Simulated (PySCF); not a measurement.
CH4O, triplet, at the geometry of the source list (a higher spin typed on purpose: for a closed-shell molecule this is an excited state). Base run: CCSD(T)/cc-pVDZ (PySCF).

Input for PySCF:
```python
from pyscf import gto, scf, cc

mol = gto.Mole()
mol.atom = '''
    C    -0.362900    0.007400    0.017200
    O     0.906800   -0.437700   -0.394800
    H    -0.496800   -0.095100    1.099400
    H    -1.089800   -0.623700   -0.490200
    H    -0.538300    1.050700   -0.266200
    H     1.581000    0.098500    0.034600
'''
mol.basis = 'cc-pvdz'
mol.charge = 0
mol.spin = 2
mol.verbose = 4
mol.build()

mf = scf.UHF(mol)
mf.kernel()

mycc = cc.CCSD(mf)
mycc.kernel()
et = mycc.ccsd_t()
print('E(CCSD(T)) = %.10f' % (mycc.e_tot + et))
```

Each row names what was changed in the base input (with any setting that the change needs).

```
change                                ΔE vs base (kcal/mol)  MP2 correlation (Eh)  CC correlation without the perturbative part (Eh)  basis functions
------------------------------------  ---------------------  --------------------  -------------------------------------------------  ---------------
base                                                  0.000              -0.30660                                           -0.34147               48
frozen = 2                                             2.87              -0.30173                                           -0.33698               48
cc.conv_tol = 1e-9                                    0.000              -0.30660                                           -0.34147               48
cart = on                                             -4.73              -0.31316                                           -0.34761               50
cc.diis_space = 10                                    0.000              -0.30660                                           -0.34147               48
frozen = 1                                             1.23              -0.30447                                           -0.33955               48
cc.iterative_damping = 0.8                            0.000              -0.30660                                           -0.34147               48
cc.direct = True                                      0.000              -0.30660                                           -0.34147               48
density fitting = JK and correlation                  0.011              -0.30647                                           -0.34150               48
cc.level_shift = 0.2                                  0.000              -0.30660                                           -0.34147               48
```

Open shells are given as the SCF converged; they aren't shown to be the lowest states, and a large step between rows can be another state.
